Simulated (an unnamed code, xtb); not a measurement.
**C5H10N+: which of two isomers lies lower**

Structure I is `C=C1CC[NH2+]C1`, a singlet and structure II is `C1=CC[NH2+]CC1`, a singlet. Both are isolated ions in the gas phase, relaxed with B3LYP/def2-SVP; the shapes shown needn't be the lowest conformers.

I (Å):

```yaml
atoms:
  - { symbol: C, position_ang: [-2.4089, -3.1399, -0.6868] }
  - { symbol: C, position_ang: [-1.8162, -1.9582, -0.5122] }
  - { symbol: C, position_ang: [-1.9125, -0.7400, -1.4271] }
  - { symbol: C, position_ang: [-1.0779, 0.3457, -0.7375] }
  - { symbol: C, position_ang: [-0.9051, -1.6207, 0.6500] }
  - { symbol: N, position_ang: [-0.1050, -0.4465, 0.1220] }
  - { symbol: H, position_ang: [-3.0761, -3.3194, -1.5339] }
  - { symbol: H, position_ang: [-2.2594, -3.9686, 0.0106] }
  - { symbol: H, position_ang: [-1.5128, -0.9710, -2.4281] }
  - { symbol: H, position_ang: [-2.9493, -0.3996, -1.5678] }
  - { symbol: H, position_ang: [-1.6723, 0.9574, -0.0444] }
  - { symbol: H, position_ang: [-0.5138, 1.0082, -1.4065] }
  - { symbol: H, position_ang: [0.3165, 0.1205, 0.8688] }
  - { symbol: H, position_ang: [0.6719, -0.7910, -0.4591] }
  - { symbol: H, position_ang: [-1.4574, -1.2515, 1.5297] }
  - { symbol: H, position_ang: [-0.2268, -2.4245, 0.9662] }
```

II (Å):

```xyz
16

C    -2.0840   -2.4513   -0.0032
C    -1.8728   -2.2994   -1.3159
C    -1.1394   -1.1287   -1.9057
C    -0.5640   -0.5043    0.4679
C    -1.5864   -1.4813    1.0366
N    -1.0307   -0.0146   -0.8890
H    -2.6541   -3.3140    0.3523
H    -2.2392   -3.0378   -2.0340
H    -0.1123   -1.3833   -2.2164
H    -1.6579   -0.7166   -2.7853
H    -1.9538    0.4303   -0.7833
H    -0.3999    0.7183   -1.2385
H     0.4101   -0.9846    0.2955
H    -0.4144    0.3778    1.1056
H    -1.1108   -2.0257    1.8691
H    -2.4360   -0.9416    1.4951
```

Energies in hartree; the thermal terms are from GFN2-xTB frequencies at re-optimised GFN2-xTB minima (ideal gas, soft modes damped towards free rotors, one conformer each, 298.15 K, 1 atm) and include the zero-point energy:

|  | I | II |
| --- | --- | --- |
| E, CCSD(T)/def2-SVP | −250.136052 | −250.143693 |
| E, MP2/def2-SVP | −250.039032 | −250.046953 |
| E, MP2/def2-TZVPP | −250.496610 | −250.503954 |
| zero-point energy | 0.143780 | 0.144608 |
| H(298 K) − E | 0.150609 | 0.151143 |
| G(298 K) − E | 0.114479 | 0.115879 |

Correct the CCSD(T) difference for the basis set by the MP2 change, then work out ΔE, ΔE₀, ΔH and ΔG for I → II in kcal/mol (1 Eh = 627.51 kcal/mol) and the equilibrium ratio [II]/[I].

1. Differences II − I: CCSD(T) −0.007641, MP2 in the small set −0.007921, MP2 in the large set −0.007344 Eh.
2. ΔE = −0.007641 + (−0.007344 − (−0.007921)) = −0.007064 Eh = −4.43 kcal/mol.
3. ΔE₀ = ΔE + ΔZPE = −0.007064 + (+0.000828) Eh = −3.91 kcal/mol.
4. ΔH = ΔE + (+0.000534) Eh = −4.10 kcal/mol.
5. ΔG = ΔE + (+0.001400) Eh = −3.55 kcal/mol, so ΔS = (ΔH − ΔG)/T = −7.6 J/(mol K).
6. kT = 0.9442 mEh, so K = [II]/[I] = exp(−ΔG/kT) = exp(+6.00) ≈ 400.

Structure II is favoured at this temperature. An error of 1 kcal/mol in ΔG would change K by a factor of 5.4. Mirror images and further conformers aren't counted.

As drawn, both hold the same kinds of bond in the same numbers. Structure I has a 5-membered ring, II a 6-membered ring.

Other levels gave ΔE = −2.1 (GFN2-xTB); −3.2 (HF/STO-3G, GFN2-xTB geometries); −5.6 (r2SCAN-D4/def2-SVP, GFN2-xTB geometries); −5.3 (B3LYP/def2-SVP); −5.1 (HF/def2-SVP); −5.0 (MP2/def2-SVP); −4.8 (CCSD(T)/def2-SVP) kcal/mol. The correlated steps freeze 6 core orbitals. Programs: unnamed code, xtb 6.7.1.

Wall-clock times with 16 atoms in the input: unnamed code (10 runs), 0.16 to 30 s each. They ran on 4 threads of Arm Neoverse V1. The hosts were shared, and the unnamed code was a development build.
